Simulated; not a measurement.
Rock-salt YN: bulk modulus B0 by level of theory

No measured value is used here.

| level (code) | value (GPa) | cell (Å³/atom) |
|---|---|---|
| LDA | 182 | 14.00 |
| PBE | 159 | 14.76 |
| PBEsol | 171 | 14.32 |
| r²SCAN | 170 | 14.67 |
| B3LYP (VWN-RPA form) | 164 | 14.92 |
| PBE0 | 173 | 14.55 |
| r²SCAN0 | 178 | 14.54 |
| r²SCANh | 173 | 14.62 |
| Hartree–Fock | 171 | 15.27 |

Each level is taken at its own relaxed cell. Cutoffs and k meshes differ between the levels. The program's density-functional and Hartree–Fock values are scalar-relativistic unless marked +SOC, with PAW data made under PBE.

The program is a code for electronic structure.
